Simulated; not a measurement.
Geometry optimisation, RKS B3LYP-D4/def2-SVP.

Input file:

```yaml
crystal:
  periodic: [false, false, false]
  atoms:
    - { symbol: C, position_ang: [-0.4405, 0.8776, -0.2417] }
    - { symbol: O, position_ang: [0.7675, 0.4731, 0.276] }
    - { symbol: C, position_ang: [0.4494, -0.931, 0.2251] }
    - { symbol: S, position_ang: [-0.5884, -0.6324, -1.1148] }
    - { symbol: H, position_ang: [-0.3691, 1.796, -0.9074] }
    - { symbol: H, position_ang: [-1.2147, 1.1497, 0.5363] }
    - { symbol: H, position_ang: [1.396, -1.5191, -0.0033] }
    - { symbol: H, position_ang: [0.0919, -1.2711, 1.174] }
basis:
  gaussian: { orbitals: def2-SVP }
hamiltonian:
  xc: b3lyp
  dispersion: d4
relax:
  f_tol: 0.02
  max_steps: 50
```

Run as:

```bash
$ dft run input.yaml --threads 1 --pin off --max-ram 2048MiB --backend cpu --events-out ev --progress --plain --runs-dir out
```

**Question.** Where does it end, and by what steps?

**Answer.** The forces met the threshold. After 4 steps the energy has fallen by 0.686 eV; O2 moved furthest, 0.37 Å.

```
step  energy less start (eV)  largest force component (eV/Å)  accepted
   0                  0.0000                           4.271       yes
   1                 -0.5174                           1.828       yes
   2                 -0.6506                           0.657       yes
   3                 -0.6539                           0.641       yes
   4                 -0.6856                           0.020       yes
```

```xyz
8
Properties=species:S:1:pos:R:3
C -0.462 0.938 -0.240
O 0.579 0.454 0.589
C 0.522 -0.923 0.264
S -0.861 -0.725 -0.956
H -0.105 1.666 -0.990
H -1.295 1.378 0.336
H 1.459 -1.292 -0.188
H 0.254 -1.553 1.130
```

Whether the end is a true minimum wasn't checked by a vibrational analysis.

Run time: 29 s on 1 thread of Arm Neoverse N1, on a shared host, peak memory 0.16 GiB.
